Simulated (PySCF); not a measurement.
A molecule has these computed properties:

- orbital gap (PBE/def2-TZVP, PySCF; gas phase, geometry r2SCAN-D4/def2-SVP): 3.92 eV
- orbital gap (B3LYP/def2-TZVP, PySCF; gas phase, geometry B3LYP-D3(BJ)/def2-SVP): 5.46 eV
- highest occupied level (B3LYP/def2-TZVP, PySCF; gas phase, geometry r2SCAN-D4/def2-SVP): -6.57 eV
- highest occupied level (B3LYP/def2-TZVP, PySCF; gas phase, geometry B3LYP-D3(BJ)/def2-SVP): -6.59 eV
- orbital gap (B3LYP/def2-TZVP, PySCF; gas phase, geometry r2SCAN-D4/def2-SVP): 5.42 eV
- highest occupied level (PBE/def2-TZVP, PySCF; gas phase, geometry r2SCAN-D4/def2-SVP): -5.81 eV

**Question.** Identify it.
A. C4H6 (SMILES C=CC=C)
B. CH4BrClO2Si (SMILES CO[Si](O)(Cl)Br)
C. C4H6F2 (SMILES C/C=C/C(F)F)
D. CH7FO2Si2 (SMILES CO[Si@H](F)O[SiH3])

**Answer.** A, C4H6 (SMILES C=CC=C). The others differ: CH7FO2Si2 (SMILES CO[Si@H](F)O[SiH3]) has orbital gap 6.29 eV (PBE/def2-TZVP, PySCF) and highest occupied level -7.16 eV (PBE/def2-TZVP, PySCF); C4H6F2 (SMILES C/C=C/C(F)F) has orbital gap 5.40 eV (PBE/def2-TZVP, PySCF; gas phase, geometry B3LYP-D3(BJ)/def2-SVP) and highest occupied level -6.65 eV (PBE/def2-TZVP, PySCF; gas phase, geometry B3LYP-D3(BJ)/def2-SVP); CH4BrClO2Si (SMILES CO[Si](O)(Cl)Br) has orbital gap 6.18 eV (PBE/def2-TZVP, PySCF; gas phase, geometry B3LYP-D3(BJ)/def2-SVP) and highest occupied level -7.21 eV (PBE/def2-TZVP, PySCF; gas phase, geometry B3LYP-D3(BJ)/def2-SVP).
